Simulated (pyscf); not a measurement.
H₄O₂Si₂ (SMILES O1[SiH2]O[SiH2]1) + F–C:–F (SMILES F[C]F) [singlet] → H₃FO₂Si₂ (SMILES F[SiH]1O[SiH2]O1) + :HC–F (SMILES [CH]F) [singlet] (four-centre exchange; singlet surface; H–Si, C–F broken, F–Si, C–H formed). Single points on ωB97X-D3(BJ)/def2-SVP structures (PySCF, gas phase). Energies in kcal/mol from the separated reactants.

| level | barrier | reaction energy |
|---|---|---|
| ωB97X-D3(BJ)/def2-TZVP | 21.5 | -17.6 |
| r²SCAN/def2-TZVP | (withheld) | (withheld) |
| PBE0-D3(BJ)/def2-TZVP | 16.6 | -16.2 |
| M06-2X/def2-TZVP | 20.8 | -20.0 |
| ωB97M-D3(BJ)/def2-TZVP | 21.8 | -18.1 |
| HF/def2-TZVP | (withheld) | -21.7 |

Problem. Complete the blanks.

Solution. 
- r²SCAN/def2-TZVP, barrier: 13.7
- r²SCAN/def2-TZVP, reaction energy: -16.7
- HF/def2-TZVP, barrier: 43.4

The functionals in the table span 8.1 kcal/mol in this barrier, from r²SCAN to ωB97M-D3(BJ). On the reactant side the descent ends in a complex of the two species (not fully relaxed), 1.2 kcal/mol under the separated species and 22.7 kcal/mol under the saddle at ωB97X-D3(BJ)/def2-TZVP. On the product side the descent ends in a complex of the two species (not fully relaxed), 2.8 kcal/mol under the separated species and 41.9 kcal/mol under the saddle at ωB97X-D3(BJ)/def2-TZVP. Both four-membered rings are closed by Si–O bonds; their two Si atoms sit close together across the ring without a normal Si–Si bond. This is the saddle that the search found; another between the same sides may lie lower. The restricted singlet of :HC–F is unstable towards spin polarisation, as is usual where a triplet lies low; its energy is less safe.
